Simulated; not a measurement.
# One elementary step

Start structure (BNH8O, singlet), relaxed at PBE0-D4/def2-TZVP:

```tsv
atom	x (Å)	y (Å)	z (Å)
B1	-1.1363	-0.8686	-0.5185
H2	-1.4157	0.2088	-1.0172
H3	-0.2090	-1.4216	-1.0707
H4	-2.0954	-1.5791	-0.3360
H5	0.2273	0.1017	0.7980
O6	-0.5568	-0.5356	0.9581
H7	1.1597	0.7542	-0.8610
N8	1.4263	0.9353	0.1025
H9	-1.2326	-0.0787	1.4667
H10	1.4830	1.9379	0.2297
H11	2.3495	0.5457	0.2484
```

The step: BH₃ + H₂O + NH₃ → BH₃O ([BH2][OH]) + NH₃ + H₂; bonds formed: H2–H7, H5–N8; dative contacts that become bonds: B1–O6; bonds broken: B1–H2, H5–O6, H7–N8. Program: an electronic-structure code. Basis: def2-TZVPP and def2-QZVPP. Cores are frozen in the correlated methods. Extrapolation: Hartree–Fock as exp(−7.88 √X), correlation as X^−2.97. Energies below are by CCSD(T) at an estimated basis limit (MP2 extrapolated from triple and quadruple zeta, plus CCSD(T) − MP2 in triple zeta).

What are the electronic barrier and the energy of the step, from the start structure to the end structure? (To be estimated.)

By the calculation: Barrier 65.5 kJ/mol; step energy -17.5 kJ/mol (downhill); reverse barrier, their difference, 83.0 kJ/mol. Barrier and step energy count from the start structure, the reverse barrier from the end structure.

The saddle point: One imaginary mode of 676i cm⁻¹.
```csv
pair,start (Å),saddle (Å),end (Å)
B1–O6,1.62,1.46,1.35
H2–H7,2.64,1.04,0.75
H5–N8,1.62,1.03,1.01
B1–H2,1.22,1.35,3.08
H5–O6,1.02,1.90,2.34
H7–N8,1.02,1.28,2.57
```

Zero-point energy (harmonic, PBE0-D4): ZPE is 245.8 kJ/mol at the start and 235.6 kJ/mol at the saddle, so the barrier goes from 65.5 to 55.3 kJ/mol.

The T1 diagnostic stays at or below 0.012.

The step is the kind of ligand exchange by which a precursor binds to a hydroxyl group, or is hydrolysed, in atomic layer deposition of oxides.

Labels in which every atom is bracketed show which atoms are joined, not bond orders.

For scale, one of the runs: CCSD(T)/def2-TZVPP, 205 basis functions (an equivalent command: `dft run in.yaml --threads 2`). Hardware: 2 CPU threads, shared host. Wall time 41 s; peak host memory 3 GiB.
